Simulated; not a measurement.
System: fcc Pd. Method: HSE06 (PAW).

An unreconstructed slab of the (110) face, held at its r²SCAN geometry, has 8 atoms, two equal faces of 10.812 Å² each and an energy of -55799.7493 eV. A bulk cell of 2 atoms with the same orientation and in-plane k mesh has -13950.4620 eV. Energies are extrapolated to zero smearing.

Settings: plane-wave cutoff 500 eV, 6×10×1 k mesh (along the axes of the cell as run), Fermi–Dirac smearing 0.1 eV, scalar-relativistic PAW data made under PBE.

Worked out: γ = (E_slab − N E_bulk per atom)/2A = [-55799.7493 − 8 × (-13950.4620/2)]/(2 × 10.812) = 0.0971 eV/Å². With 16.022 J/m² per eV/Å² this is 1.56 J/m², or 1.05 eV per surface cell and face.

Note: exact exchange on metals is sensitive to the k mesh and can open a false gap; the run warned that its exchange threshold was loose for the stress.

The program is a code for electronic structure.
